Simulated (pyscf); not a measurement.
# Four-centre exchange: HO–AsH–OH + water (H₂O) → HO–AsH–OH + water (H₂O)

Gas phase, singlet surface, charge 0. Bonds broken: O1–H8, H4–O7. Bonds formed: O1–H4, O7–H8. PySCF, gas phase, ωB97X-D3(BJ)/def2-SVP geometries.

Transition state (Å):

```xyz
9

O     -0.3753     1.0548     0.0205
As     1.3226     0.5935    -0.1218
O      1.3550    -0.9496     0.7967
H     -1.4675     0.3198     0.3299
H      1.1770    -0.0445    -1.5192
H      0.7640    -1.6107     0.4153
O     -2.0402     0.4854     1.3102
H     -1.1012     1.1307     1.1622
H     -2.8017     1.0462     1.1008
```

One imaginary mode, 1977i cm⁻¹; descent along it reached the two sides named, in the forms told below.

```
bond   change  reactant side (Å)  saddle  product side
-----  ------  -----------------  ------  ------------
O1–H8  breaks              0.979   1.355           2.6
H4–O7  breaks              0.974   1.147         2.036
O1–H4   forms              apart   1.352         0.970
O7–H8   forms              1.875   1.149         0.968
```

Electronic energies relative to the separated reactants (eV):

```tsv
level	barrier	reaction energy	reverse barrier
ωB97X-D3(BJ)/def2-TZVP	1.73	0.00	1.73
PBE/def2-TZVP	1.37	0.00	1.37
r²SCAN/def2-TZVP	1.51	0.00	1.51
B3LYP-D3(BJ)/def2-TZVP	1.63	0.00	1.63
PBE0-D3(BJ)/def2-TZVP	1.56	0.00	1.56
M06-2X/def2-TZVP	1.66	0.00	1.66
ωB97M-D3(BJ)/def2-TZVP	1.69	0.00	1.69
HF/def2-TZVP	2.56	0.00	2.56
```

With ωB97M-D3(BJ)/def2-TZVP energies and thermal terms (ideal gas, 1 atm, RRHO with modes under 100 cm⁻¹ raised to 100, one conformer, R ln 2 for rigid chiral ones), in eV:

```
T (K)   ΔH‡   ΔG‡    ΔH    ΔG
-----  ----  ----  ----  ----
298    1.59  2.04  0.00  0.00
600    1.58  2.51  0.00  0.00
900    1.61  2.97  0.00  0.00
1200   1.64  3.42  0.00  0.00
```

On the reactant side the descent ends in a complex of the two molecules (not fully relaxed), 0.38 eV under the separated species and 2.11 eV under the saddle at ωB97X-D3(BJ)/def2-TZVP. On the product side the descent ends in a complex (not fully relaxed either), 0.31 eV under the separated species and 2.04 eV under the saddle at ωB97X-D3(BJ)/def2-TZVP. This is the saddle that the search found; another between the same sides may lie lower. Elements up to Kr have no core potential and no relativistic terms here.
